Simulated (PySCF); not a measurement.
Diamond was calculated with G0W0@Hartree–Fock (PySCF, GTH pseudopotentials, Gaussian basis).

The cell has the measured lattice: a = 3.5670 Å, b = 3.5670 Å, c = 3.5670 Å, α = 90.00°, β = 90.00°, γ = 90.00°.

### Question
Give the computed band gap and smallest direct gap on the k points sampled.

### Answer

* **band gap**: 7.17 eV ± 0.1
* **smallest direct gap on the k points sampled**: 9.34 eV ± 0.07

Note: cell and atoms aren't relaxed at this level.

A ± is the spread of the extrapolation or the statistical error.

Static lattice: no zero-point or thermal effects.
